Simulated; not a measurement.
Pulling on the B1–H2 bond in BH (multiplicity 1 held). Energies count from the point at 1.233 Å.


R- and RO- levels are restricted; in cc, def2 and unpolarised 6-31G sets they are followed outwards from rest. Unrestricted levels (U-) break spin symmetry where that is lower. Active spaces are followed from rest. Full CI gives the lowest state of the spin. Curves can end on different states.

Frozen-core correlation.

Run with Gaussian orbitals.

```csv
level,energy at R = 4.932 Å (kJ/mol)
R-MP2/cc-pVDZ,445.0
U-SCS-MP2/cc-pVDZ,…
R-CCSD/cc-pVDZ,356.3
U-CCSD/cc-pVDZ,328.8
U-CCSD(T)/cc-pVDZ,330.4
"SC-NEVPT2 on CASSCF(4,5)/cc-pVDZ",…
"FIC-MRCISD on CASSCF(4,5)/cc-pVDZ",328.6
"FIC-MRCISD+Q on CASSCF(4,5)/cc-pVDZ",328.7
FCI/cc-pVDZ,330.8
```

At this stretch R-CCSD (356.3 kJ/mol) and R-MP2 (445.0) end too high against full CI (330.8): this is a failure of these methods on a closed-shell reference as the bond breaks, not the bond's true energy.

Question: What belongs in the gaps?

Answer: 
- U-SCS-MP2/cc-pVDZ, energy at R = 4.932 Å (kJ/mol): 306.7
- SC-NEVPT2 on CASSCF(4,5)/cc-pVDZ, energy at R = 4.932 Å (kJ/mol): 319.1

Doubts at one or more of the structures used: a restricted determinant that unrestricted orbitals would lower (R-MP2/cc-pVDZ, R-CCSD/cc-pVDZ); a spin-contaminated determinant (U-SCS-MP2/cc-pVDZ, U-CCSD/cc-pVDZ, U-CCSD(T)/cc-pVDZ); other coupled-cluster roots lie near (R-CCSD/cc-pVDZ); T1 above 0.05 (R-CCSD/cc-pVDZ, U-CCSD/cc-pVDZ, U-CCSD(T)/cc-pVDZ).
